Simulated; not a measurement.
Input (B3LYP-D3(BJ)/def2-TZVP):

Input:
```yaml
crystal:
  periodic: [false, false, false]
  atoms:
    - {symbol: C, position_ang: [0.01510686, 0.01085216, 0.00525013]}
    - {symbol: N, position_ang: [0.04610831, -0.02994950, 1.21778339]}
    - {symbol: H, position_ang: [0.86999852, 0.29870339, -0.61945555]}
    - {symbol: H, position_ang: [-0.86520008, -0.25492195, -0.59348235]}
basis:
  gaussian:
    orbitals: def2-TZVP
hamiltonian:
  xc: b3lyp
  dispersion: d3bj
magnetization: {spin_polarized: true, initial_magnetization: 1}
relax: {f_tol: 0.002, max_steps: 150}
```

Output:

```
Functional definition: B3LYP
integrals: 0.01 GiB planned
423 factors; their error is unknown
mean field: 0.17 GiB planned
mean field evaluation 1: about -2555.0017 eV, gradient 2.7e1 eV
mean field evaluation 2: about -2553.6070 eV, gradient 3.2e1 eV
mean field evaluation 4: about -2558.4304 eV, gradient 2.0e0 eV
mean field evaluation 8: about -2558.4497 eV, gradient 5.0e-2 eV
mean field -2558.44981427 eV, -94.0212964948 hartree, gradient 3.5e-5 eV, S^2 0.758978; 0 other end points of the search recorded, 0 dependent functions left out
the calculation of the forces begins
reference -2558.44999110 eV, -94.0213029932 hartree; 8, 7 occupied and 66, 67 virtual orbitals, 423 factors
relax step   1: F+E_penalty+E_count = -2558.50861569 eV  Δ(F+E_penalty+E_count) = +0.000e0 eV  max|allowed force component| = 1.957e0 eV/Å  Δτ_max = 0.0000 Å  (29 SCF iters, accepted)
these checks for a lower state are left out or cut short: starts, cluster_reference, orbital_swaps, neighbouring_geometries, increment
integrals: 0.01 GiB planned
423 factors; their error is unknown
mean field: 0.17 GiB planned
mean field evaluation 16: about -2557.2608 eV, gradient 1.2e1 eV
mean field -2558.09357796 eV, -94.0082050518 hartree, gradient 2.6e-5 eV, S^2 0.763106; 0 other end points of the search recorded, 0 dependent functions left out
the calculation of the forces begins
reference -2558.09375529 eV, -94.0082115689 hartree; 8, 7 occupied and 66, 67 virtual orbitals, 423 factors
relax step   2: F+E_penalty+E_count = -2558.15237098 eV  Δ(F+E_penalty+E_count) = +3.562e-1 eV  max|allowed force component| = 3.030e0 eV/Å  Δτ_max = 0.1948 Å  (39 SCF iters, rejected (line search))
these checks for a lower state are left out or cut short: starts, cluster_reference, orbital_swaps, neighbouring_geometries, increment
integrals: 0.01 GiB planned
423 factors; their error is unknown
mean field: 0.17 GiB planned
mean field -2558.47822681 eV, -94.0223406364 hartree, gradient 2.0e-5 eV, S^2 0.759401; 0 other end points of the search recorded, 0 dependent functions left out
the calculation of the forces begins
reference -2558.47840166 eV, -94.0223470619 hartree; 8, 7 occupied and 66, 67 virtual orbitals, 423 factors
relax step   3: F+E_penalty+E_count = -2558.53702325 eV  Δ(F+E_penalty+E_count) = -2.841e-2 eV  max|allowed force component| = 5.981e-1 eV/Å  Δτ_max = 0.0223 Å  (34 SCF iters, accepted)
these checks for a lower state are left out or cut short: starts, cluster_reference, orbital_swaps, neighbouring_geometries, increment
integrals: 0.01 GiB planned
423 factors; their error is unknown
mean field: 0.17 GiB planned
mean field evaluation 32: about -2558.4809 eV, gradient 3.0e-3 eV
mean field -2558.48090081 eV, -94.0224389043 hartree, gradient 1.4e-5 eV, S^2 0.759801; 0 other end points of the search recorded, 0 dependent functions left out
the calculation of the forces begins
reference -2558.48107509 eV, -94.0224453087 hartree; 8, 7 occupied and 66, 67 virtual orbitals, 423 factors
relax step   4: F+E_penalty+E_count = -2558.53967904 eV  Δ(F+E_penalty+E_count) = -2.656e-3 eV  max|allowed force component| = 1.620e-1 eV/Å  Δτ_max = 0.0061 Å  (36 SCF iters, accepted)
these checks for a lower state are left out or cut short: starts, cluster_reference, orbital_swaps, neighbouring_geometries, increment
integrals: 0.01 GiB planned
423 factors; their error is unknown
mean field: 0.17 GiB planned
mean field -2558.48134969 eV, -94.0224554000 hartree, gradient 1.4e-5 eV, S^2 0.759740; 0 other end points of the search recorded, 0 dependent functions left out
the calculation of the forces begins
reference -2558.48152413 eV, -94.0224618109 hartree; 8, 7 occupied and 66, 67 virtual orbitals, 423 factors
relax step   5: F+E_penalty+E_count = -2558.54012947 eV  Δ(F+E_penalty+E_count) = -4.504e-4 eV  max|allowed force component| = 2.083e-2 eV/Å  Δτ_max = 0.0036 Å  (36 SCF iters, accepted)
these checks for a lower state are left out or cut short: starts, cluster_reference, orbital_swaps, neighbouring_geometries, increment
integrals: 0.01 GiB planned
423 factors; their error is unknown
mean field: 0.17 GiB planned
mean field -2558.48136900 eV, -94.0224561097 hartree, gradient 1.4e-5 eV, S^2 0.759741; 0 other end points of the search recorded, 0 dependent functions left out
the calculation of the forces begins
reference -2558.48154349 eV, -94.0224625223 hartree; 8, 7 occupied and 66, 67 virtual orbitals, 423 factors
relax step   6: F+E_penalty+E_count = -2558.54014801 eV  Δ(F+E_penalty+E_count) = -1.854e-5 eV  max|allowed force component| = 9.419e-4 eV/Å  Δτ_max = 0.0009 Å  (36 SCF iters, accepted)
integrals: 0.01 GiB planned
423 factors; their error is unknown
mean field: 0.17 GiB planned
mean field evaluation 64: about -2558.4810 eV, gradient 9.1e-2 eV
mean field -2558.48136900 eV, -94.0224561097 hartree, gradient 1.4e-5 eV, S^2 0.759741; 1 other end points of the search recorded, 0 dependent functions left out
the calculation of the forces begins
reference -2558.48154349 eV, -94.0224625223 hartree; 8, 7 occupied and 66, 67 virtual orbitals, 423 factors
Total energy: -2558.54032251 eV, -94.0246226113 hartree
Atom 0 at     0.015981     0.006788    -0.019264 Å, force    -0.000009     0.000036     0.000942 eV/Å
Atom 1 at     0.045693    -0.028481     1.217454 Å, force     0.000014    -0.000035     0.000459 eV/Å
Atom 2 at     0.893431     0.307549    -0.607350 Å, force     0.000181     0.000058    -0.000711 eV/Å
Atom 3 at    -0.889092    -0.261172    -0.580745 Å, force    -0.000185    -0.000059    -0.000691 eV/Å
Dipole moment:    -0.012446     0.014776    -0.518020 e Å
```

It need not be the lowest isomer of its formula.
